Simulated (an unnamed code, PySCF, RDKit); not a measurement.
Complex: C2H4 (SMILES C=C) (first 6 atoms) with C2H2 (SMILES C#C); geometry from B3LYP-D3(BJ)/def2-TZVP, rigid monomers moved along the line of their centres of mass till C2···H9 is 3.19 Å.
(charge 0, multiplicity 1):
```xyz
10

C     -0.38781    -0.56420    -0.41900
C      0.34346     0.54122    -0.43295
H      0.06642    -1.54772    -0.42256
H     -1.47053    -0.53077    -0.40563
H     -0.11075     1.52474    -0.43176
H      1.42618     0.50773    -0.44874
C      0.03092     0.01531     3.75940
C      0.04623     0.02357     4.95677
H      0.01835     0.00664     2.69414
H      0.05882     0.03227     6.01922
```

Interaction energies are E(AB) − E(A) − E(B) at the monomers' geometry in the complex; basis-set methods are counterpoise corrected. Rows marked so take none. RDKit's UFF carries no charges.

Rows in 3-21G, 6-31G* carry no dispersion term and start afresh at each structure (6-31G* with six Cartesian d functions). MP2/6-31G* freezes PySCF's default core.

The values were computed with the unnamed code (Gaussian orbitals); PySCF for 3-21G rows, 6-31G* rows, the dispersion terms; RDKit for the force fields. Each number belongs to the level named beside it.

Task: One of these levels gives -1.07 kcal/mol for the interaction energy. Which one is it?
A) MP2/6-31G*
B) PBE-D4/def2-TZVPPD
C) UFF
D) B3LYP/3-21G (no counterpoise)

Result: A, MP2/6-31G*. The others give -0.56 (UFF), -1.45 (PBE-D4/def2-TZVPPD), -1.85 (B3LYP/3-21G (no counterpoise))

The unnamed code is an electronic-structure program.
